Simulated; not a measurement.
Species: BeH, net charge 1, singlet state. SMILES: [BeH+]
Geometry: optimised at B3LYP-D3(BJ)/def2-TZVP.

Quantity: vertical triplet-singlet gap (E(triplet) - E(singlet); each state is the SCF solution reached for its spin), in kcal/mol. Cores are frozen in MP2, double hybrids, RPA and coupled cluster. Open shells: UHF or UKS. Spin-orbit coupling is left out. No relativistic terms. Basis-set limits of correlation are two-point, X^-3; Hartree-Fock from the larger set.

```tsv
level	program	vertical triplet-singlet gap (kcal/mol)
PBE/def2-TZVPD	unnamed code	95.5
CAM-B3LYP/def2-TZVPD	unnamed code	[?]
B2PLYP/def2-TZVPD	unnamed code	98.2
MP2/def2-SVPD	unnamed code	[?]
CCSD/def2-SVPD	unnamed code	96.8
CCSD/CBS(def2-TZVPPD,def2-QZVPPD)	unnamed code	100.3
CCSD(T)/CBS(def2-TZVPPD,def2-QZVPPD)	unnamed code	100.3
```

### Question
Complete the blanks.

### Answer

- CAM-B3LYP/def2-TZVPD, vertical triplet-singlet gap (kcal/mol): 100.0
- MP2/def2-SVPD, vertical triplet-singlet gap (kcal/mol): 91.7
